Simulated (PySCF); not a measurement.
**hydrogen sulfide (H2S): electronic excitations at several levels of theory**

Aim: compute the electronic excitations of hydrogen sulfide (H2S) (`S`) at several levels, and see how far they spread and what each costs.

The runs use PySCF 2.14.0, with density-fitted response routines of our own; the level of theory stands in each step. All values are computed, except where a source is named. Atoms are numbered from 0 throughout.

## 1. The molecule as given

3 atoms, charge 0, multiplicity 1; geometry from: GFN2-xTB. The atoms were then displaced at random by about 0.01 Å, so the start is not that level's minimum.

Bonds of the start (Å): S0–H1 1.33, S0–H2 1.28.

## 2. Relaxing the molecule at PBE0-D3(BJ)/def2-SVP

Job settings and geometry (Å):

```
{"job": {"xc": "PBE0", "basis": "def2-SVP", "d3": "d3bj", "grid": 1, "shake": 0.01, "kind": "geom"}, "charge": 0, "multiplicity": 1}
S     -0.008700     0.585130     0.001540
H     -0.941380    -0.362620    -0.013490
H      0.956100    -0.257450    -0.007220
```

Launch:

```bash
$ OMP_NUM_THREADS=1 python probes_run.py task.json out
```

This one command runs all jobs of the session in turn.

Output:

```text
step   0  E = -399.11819325  max force = 0.036685
step   1  E = -399.12051286  max force = 0.011779
step   2  E = -399.12096448  max force = 0.002432
step   3  E = -399.12098347  max force = 0.000222
step   4  E = -399.12098363  max force = 0.000008
optimisation converged
```

It took 0.91 s on 1 thread of Arm Neoverse V2, shared host; peak memory 0.23 GiB.

The steps of the relaxation:

| step | energy from step 0 (eV) | largest force component (eV/Å) |
| --- | --- | --- |
| 0 | 0.0000 | 1.8864 |
| 1 | -0.0631 | 0.6057 |
| 2 | -0.0754 | 0.1251 |
| 3 | -0.0759 | 0.0114 |
| 4 | -0.0759 | 0.0004 |

Distances of close pairs at the start and the end, largest changes first:

| bond | before (Å) | after (Å) | change (Å) |
| --- | --- | --- | --- |
| S0–H2 | 1.281 | 1.349 | +0.068 |
| S0–H1 | 1.330 | 1.349 | +0.019 |

The next job starts from the end point, and lists it.

| at the end point | value |
| --- | --- |
| point group (found at 0.08 Å tolerance) | C2v |
| rotational constants (GHz, main isotopes) | 304.1, 265.7, 141.8 |
| dipole moment (D) | 1.35 |

## 3. TDDFT and polarisability: CAM-B3LYP/def2-SVPD

Job settings and geometry (Å):

```
{"job": {"kind": "uv", "xc": "CAM-B3LYP", "basis": "def2-SVPD", "ip": true}, "charge": 0, "multiplicity": 1}
S     -0.034438     0.554508     0.028476
H     -0.979734    -0.407843     0.006550
H      0.962473    -0.354282     0.005225
```

Method: TDDFT CAM-B3LYP/def2-SVPD, vertical, gas phase, core orbitals frozen in the response.

Output:

```text
coarse grid: 2864 points
cycle   1  E = -399.2321104845  dE = -1.267e-01  |g| = 1.680e-01  |ddm| = 1.364e+00
cycle   2  E = -399.2396768585  dE = -7.566e-03  |g| = 1.179e-01  |ddm| = 3.605e-01
cycle   3  E = -399.2439929650  dE = -4.316e-03  |g| = 7.653e-03  |ddm| = 1.632e-01
cycle   4  E = -399.2440217756  dE = -2.881e-05  |g| = 2.738e-03  |ddm| = 1.344e-02
cycle   5  E = -399.2440247905  dE = -3.015e-06  |g| = 5.368e-04  |ddm| = 3.703e-03
final grid: 22496 points
cycle   6  E = -399.2789765638  dE = -9.146e-07  |g| = 2.766e-04  |ddm| = 5.915e-03
cycle   7  E = -399.2789765892  dE = -2.548e-08  |g| = 1.168e-04  |ddm| = 5.138e-04
cycle   8  E = -399.2789765938  dE = -4.599e-09  |g| = 2.700e-05  |ddm| = 1.607e-04
cycle   9  E = -399.2789765942  dE = -3.369e-10  |g| = 8.709e-06  |ddm| = 5.008e-05
converged SCF energy = -399.2789765942

Static polarisability (au): isotropic 24.553, principal 24.233 24.497 24.927

Singlet excitations
state   eV       nm        f      main configurations
  1   6.0741    204.1   0.00000   H->L+1 0.97
  2   6.1320    202.2   0.06228   H->L 0.98
  3   7.8539    157.9   0.00000   H->L+2 0.98
  4   8.1102    152.9   0.00257   H->L+3 0.98
  5   8.6336    143.6   0.01610   H->L+4 0.89, H-1->L 0.09
  6   9.0489    137.0   0.11663   H->L+5 0.76, H->L+6 0.22
  7   9.1214    135.9   0.11908   H-1->L 0.86, H->L+4 0.09
  8   9.4963    130.6   0.00592   H-1->L+1 0.63, H->L+7 0.34
  9   9.6833    128.0   0.18322   H->L+6 0.75, H->L+5 0.20
 10  10.3953    119.3   0.11082   H->L+8 0.86, H-2->L+1 0.08

Triplet excitations (Tamm-Dancoff, eV): 5.5755 5.6806 7.8372 7.8464
Vertical ionisation energy (delta-SCF) = 10.4569 eV
```

Run time: 1.1 s. Hardware: 1 thread of Arm Neoverse V2, shared host; peak memory 0.25 GiB.

Frontier orbitals and where they lie:

| orbital | eV | atoms |
| --- | --- | --- |
| HOMO−3 | -22.49 | S0 59 %, H1 21 %, H2 21 % |
| HOMO−2 | -13.91 | S0 55 %, H1 22 %, H2 22 % |
| HOMO−1 | -11.82 | S0 76 %, H2 12 %, H1 12 % |
| HOMO | -8.93 | S0 85 %, H1 8 %, H2 8 % |
| LUMO | 0.72 | S0 74 %, H2 13 %, H1 13 % |
| LUMO+1 | 1.63 | S0 65 %, H1 18 %, H2 18 % |
| LUMO+2 | 1.97 | S0 87 %, H2 6 %, H1 6 % |

With each of the 10 states as a Gaussian band of 0.4 eV half-width at 1/e, the curve within the window shown has maxima at 202 nm (ε 2,500), 135 nm (ε 11,000) L/(mol cm). Beyond the last state computed it falls off for lack of states. The curve at chosen wavelengths:

```tsv
nm	ε (L/mol/cm)
116	2569
120	4908
125	6478
129	9207
134	10507
138	9652
142	5119
147	1290
151	405
156	128
160	52
164	17
169	3
173	3
178	32
182	136
186	417
191	1112
195	1819
200	2447
204	2479
208	2109
213	1388
217	853
222	393
226	189
```

Further results of this job:

| property | computed |
| --- | --- |
| dipole moment (D) | 1.06 |
| polarisability (Å³) | 3.64 |
| HOMO–LUMO gap (eV) | 9.65 |
| −ε(HOMO) (eV) | 8.93 |

## 4. Ultraviolet spectrum: wB97X-D/def2-SVPD

Job settings and geometry (Å):

```
{"job": {"kind": "uv", "xc": "wB97X-D", "basis": "def2-SVPD", "ip": true}, "charge": 0, "multiplicity": 1}
S     -0.034438     0.554508     0.028476
H     -0.979734    -0.407843     0.006550
H      0.962473    -0.354282     0.005225
```

Level: TDDFT wB97X-D/def2-SVPD, vertical, gas phase, core orbitals frozen in the response.

Output:

```text
coarse grid: 2864 points
cycle   1  E = -399.2205139752  dE = -1.428e-01  |g| = 1.865e-01  |ddm| = 1.366e+00
cycle   2  E = -399.2311080645  dE = -1.059e-02  |g| = 1.153e-01  |ddm| = 3.612e-01
cycle   3  E = -399.2350283582  dE = -3.920e-03  |g| = 8.815e-03  |ddm| = 1.555e-01
cycle   4  E = -399.2350744548  dE = -4.610e-05  |g| = 3.043e-03  |ddm| = 1.430e-02
cycle   5  E = -399.2350790999  dE = -4.645e-06  |g| = 6.472e-04  |ddm| = 4.349e-03
final grid: 22496 points
cycle   6  E = -399.2710069014  dE = -1.465e-05  |g| = 2.408e-03  |ddm| = 2.114e-02
cycle   7  E = -399.2710078721  dE = -9.707e-07  |g| = 1.271e-03  |ddm| = 4.993e-03
cycle   8  E = -399.2710082998  dE = -4.277e-07  |g| = 1.137e-04  |ddm| = 1.902e-03
cycle   9  E = -399.2710083074  dE = -7.557e-09  |g| = 2.339e-05  |ddm| = 2.818e-04
cycle  10  E = -399.2710083078  dE = -4.086e-10  |g| = 6.026e-06  |ddm| = 4.817e-05
converged SCF energy = -399.2710083078

Static polarisability (au): isotropic 24.349, principal 23.981 24.243 24.823

Singlet excitations
state   eV       nm        f      main configurations
  1   6.1558    201.4   0.00000   H->L+1 0.98
  2   6.3724    194.6   0.07032   H->L 0.98
  3   8.0604    153.8   0.00000   H->L+2 0.97
  4   8.3023    149.3   0.00187   H->L+3 0.97
  5   8.7557    141.6   0.01081   H->L+4 0.92
  6   9.1969    134.8   0.15387   H->L+5 0.81, H->L+6 0.17
  7   9.3623    132.4   0.14086   H-1->L 0.89
  8   9.5935    129.2   0.00499   H-1->L+1 0.63, H->L+7 0.34
  9   9.7966    126.6   0.14792   H->L+6 0.80, H->L+5 0.16
 10  10.4849    118.3   0.11393   H->L+8 0.88, H-2->L+1 0.08

Triplet excitations (Tamm-Dancoff, eV): 5.7233 5.9928 8.0244 8.1013
Vertical ionisation energy (delta-SCF) = 10.5104 eV
```

It took 0.94 s on 1 thread of Arm Neoverse V2, shared host; peak memory 0.25 GiB.

Key values: HOMO -9.47 eV, LUMO 1.68 eV; lowest singlet 6.16 eV.

## 5. Ultraviolet spectrum: LC-wPBE/def2-SVPD

Job settings and geometry (Å):

```
{"job": {"kind": "uv", "xc": "LC-wPBE", "basis": "def2-SVPD", "ip": true}, "charge": 0, "multiplicity": 1}
S     -0.034438     0.554508     0.028476
H     -0.979734    -0.407843     0.006550
H      0.962473    -0.354282     0.005225
```

With the program's defaults for keys left out, this is: TDDFT LC-wPBE/def2-SVPD, vertical, gas phase, core orbitals frozen in the response.

Output:

```text
coarse grid: 2864 points
cycle   1  E = -399.0960491324  dE = -1.647e-01  |g| = 1.905e-01  |ddm| = 1.370e+00
cycle   2  E = -399.1091657407  dE = -1.312e-02  |g| = 9.046e-02  |ddm| = 3.209e-01
cycle   3  E = -399.1115645088  dE = -2.399e-03  |g| = 1.105e-02  |ddm| = 1.214e-01
cycle   4  E = -399.1116464202  dE = -8.191e-05  |g| = 3.612e-03  |ddm| = 1.721e-02
cycle   5  E = -399.1116545233  dE = -8.103e-06  |g| = 7.229e-04  |ddm| = 5.364e-03
final grid: 22496 points
cycle   6  E = -399.1581352471  dE = -9.084e-06  |g| = 2.245e-03  |ddm| = 2.445e-02
cycle   7  E = -399.1581363306  dE = -1.083e-06  |g| = 1.068e-03  |ddm| = 3.835e-03
cycle   8  E = -399.1581366031  dE = -2.725e-07  |g| = 9.459e-05  |ddm| = 1.651e-03
cycle   9  E = -399.1581366113  dE = -8.212e-09  |g| = 2.375e-05  |ddm| = 2.639e-04
cycle  10  E = -399.1581366117  dE = -4.297e-10  |g| = 4.856e-06  |ddm| = 4.663e-05
converged SCF energy = -399.1581366117

Static polarisability (au): isotropic 23.799, principal 23.519 23.861 24.015

Singlet excitations
state   eV       nm        f      main configurations
  1   6.2109    199.6   0.00000   H->L+2 0.86, H->L+1 0.12
  2   6.6762    185.7   0.06425   H->L 0.93
  3   8.4649    146.5   0.00000   H->L+1 0.86, H->L+2 0.12
  4   8.6915    142.6   0.00185   H->L+3 0.94
  5   9.1321    135.8   0.02036   H->L+4 0.86, H-1->L 0.11
  6   9.3723    132.3   0.14329   H->L+5 0.76, H->L+6 0.20
  7   9.6592    128.4   0.13405   H-1->L 0.77, H->L+4 0.11
  8   9.7180    127.6   0.00968   H-1->L+2 0.60, H->L+7 0.31
  9  10.0022    124.0   0.17464   H->L+6 0.76, H->L+5 0.18
 10  10.6614    116.3   0.10563   H->L+8 0.86

Triplet excitations (Tamm-Dancoff, eV): 5.6492 6.1273 7.8438 8.2456
Vertical ionisation energy (delta-SCF) = 10.4569 eV
```

Wall time 1.3 s (1 thread of Arm Neoverse V2, shared host); peak memory 0.25 GiB.

This run: HOMO -10.39 eV, LUMO 1.80 eV; lowest singlet 6.21 eV.

## 6. TDDFT and polarisability: PBE0/6-31G*

Job settings and geometry (Å):

```
{"job": {"kind": "uv", "xc": "PBE0", "basis": "6-31G*"}, "charge": 0, "multiplicity": 1}
S     -0.034438     0.554508     0.028476
H     -0.979734    -0.407843     0.006550
H      0.962473    -0.354282     0.005225
```

Method: TDDFT PBE0/6-31G*, vertical, gas phase, core orbitals frozen in the response.

Output:

```text
coarse grid: 2864 points
cycle   1  E = -399.2252845425  dE = -7.622e-02  |g| = 1.829e-01  |ddm| = 1.396e+00
cycle   2  E = -399.2299649427  dE = -4.680e-03  |g| = 1.587e-01  |ddm| = 5.425e-01
cycle   3  E = -399.2387197315  dE = -8.755e-03  |g| = 5.682e-03  |ddm| = 2.490e-01
cycle   4  E = -399.2387291685  dE = -9.437e-06  |g| = 2.107e-03  |ddm| = 9.227e-03
final grid: 22496 points
cycle   5  E = -399.2194487253  dE = -4.556e-06  |g| = 3.852e-03  |ddm| = 1.435e-02
cycle   6  E = -399.2194503564  dE = -1.631e-06  |g| = 3.154e-03  |ddm| = 1.066e-02
cycle   7  E = -399.2194536823  dE = -3.326e-06  |g| = 1.533e-04  |ddm| = 4.944e-03
cycle   8  E = -399.2194536902  dE = -7.873e-09  |g| = 8.167e-06  |ddm| = 1.955e-04
cycle   9  E = -399.2194536902  dE = -2.257e-11  |g| = 2.136e-07  |ddm| = 1.185e-05
converged SCF energy = -399.2194536902

Static polarisability (au): isotropic 14.647, principal 10.966 15.630 17.344

Singlet excitations
state   eV       nm        f      main configurations
  1   6.1848    200.5   0.00000   H->L 1.00
  2   7.7584    159.8   0.00127   H->L+1 0.99
  3  10.2502    121.0   0.18931   H-1->L 0.92
  4  10.6602    116.3   0.12112   H-1->L+1 0.88, H-2->L 0.12
  5  13.0718     94.8   0.75548   H-2->L 0.84, H-1->L+1 0.11
  6  13.5646     91.4   0.87832   H-2->L+1 0.92
  7  14.2845     86.8   0.00000   H->L+2 1.00
  8  15.0391     82.4   0.00260   H->L+4 0.69, H->L+3 0.30
  9  15.7805     78.6   0.95856   H->L+3 0.68, H->L+4 0.31
 10  16.3729     75.7   0.01075   H->L+5 0.79, H-1->L+4 0.12

Triplet excitations (Tamm-Dancoff, eV): 5.5651 6.6459 7.8324 9.1690
```

It took 0.31 s on 1 thread of Arm Neoverse V2, shared host; peak memory 0.25 GiB.

In short: HOMO -7.41 eV, LUMO 0.77 eV; lowest singlet 6.18 eV.

## 7. Ultraviolet spectrum: PBE0/def2-SVP

Job settings and geometry (Å):

```
{"job": {"kind": "uv", "xc": "PBE0", "basis": "def2-SVP"}, "charge": 0, "multiplicity": 1}
S     -0.034438     0.554508     0.028476
H     -0.979734    -0.407843     0.006550
H      0.962473    -0.354282     0.005225
```

With the program's defaults for keys left out, this is: TDDFT PBE0/def2-SVP, vertical, gas phase, core orbitals frozen in the response.

Output:

```text
coarse grid: 2864 points
cycle   1  E = -399.0751737237  dE = -9.975e-02  |g| = 1.672e-01  |ddm| = 1.384e+00
cycle   2  E = -399.0789235159  dE = -3.750e-03  |g| = 1.457e-01  |ddm| = 4.564e-01
cycle   3  E = -399.0854775185  dE = -6.554e-03  |g| = 3.612e-03  |ddm| = 2.107e-01
cycle   4  E = -399.0854810200  dE = -3.501e-06  |g| = 4.235e-04  |ddm| = 3.857e-03
final grid: 22496 points
cycle   5  E = -399.1203360552  dE = -4.397e-06  |g| = 2.898e-03  |ddm| = 1.426e-02
cycle   6  E = -399.1203368851  dE = -8.299e-07  |g| = 2.312e-03  |ddm| = 7.560e-03
cycle   7  E = -399.1203384119  dE = -1.527e-06  |g| = 9.162e-05  |ddm| = 3.423e-03
cycle   8  E = -399.1203384148  dE = -2.873e-09  |g| = 1.094e-05  |ddm| = 1.084e-04
cycle   9  E = -399.1203384148  dE = -3.990e-11  |g| = 8.054e-07  |ddm| = 1.198e-05
converged SCF energy = -399.1203384148

Static polarisability (au): isotropic 14.358, principal 9.758 15.889 17.429

Singlet excitations
state   eV       nm        f      main configurations
  1   6.4041    193.6   0.00000   H->L 1.00
  2   6.9846    177.5   0.00366   H->L+1 1.00
  3  10.1051    122.7   0.14887   H-1->L+1 0.94
  4  10.2989    120.4   0.14875   H-1->L 0.92
  5  12.3530    100.4   0.61163   H-2->L+1 0.92
  6  12.9589     95.7   0.53062   H-2->L 0.91
  7  14.3294     86.5   0.00000   H->L+2 1.00
  8  17.1505     72.3   0.37908   H->L+3 0.96
  9  17.7156     70.0   0.01175   H-1->L+2 0.95
 10  17.8635     69.4   0.30842   H->L+4 0.99

Triplet excitations (Tamm-Dancoff, eV): 5.7572 6.2201 8.0161 8.8165
```

Wall time 0.35 s (1 thread of Arm Neoverse V2, shared host); peak memory 0.25 GiB.

In short: HOMO -7.22 eV, LUMO 1.18 eV; lowest singlet 6.40 eV.

(Continued in part 2 of 2.)
